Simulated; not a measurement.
Basis-set series for `CCNCO`. Total charge 0; spin multiplicity 1. The geometry is a stationary point of PBE0-D4/def2-TZVP. It is one conformer, not always the lowest.

```csv
functional,basis,functions,energy (Eh),HOMO (eV),LUMO (eV)
PBE0-D4,def2-SVP,115,-249.23194,-6.55,1.76
PBE0-D4,def2-TZVPP,281,-249.51830,-6.73,1.13
ωB97M-V,def2-SVP,115,-249.38578,-8.92,3.39
ωB97M-V,def2-TZVPP,281,-249.68526,-9.10,2.54
```

(1) Give the rows for def2-QZVPP. (An estimate is asked.)

## Answers

(1) The program gave:
```tsv
functional	basis	functions	energy (Eh)	HOMO (eV)	LUMO (eV)
PBE0-D4	def2-QZVPP	555	-249.53296	-6.77	0.65
ωB97M-V	def2-QZVPP	555	-249.69975	-9.14	1.78
```

Positive LUMOs are unbound and depend on the basis.

Wall-clock time of a run on this molecule: PBE0-D4/def2-TZVP vibrational analysis, 2.6 min. It ran on 4 threads of Arm Neoverse V2. Shared host; development build.
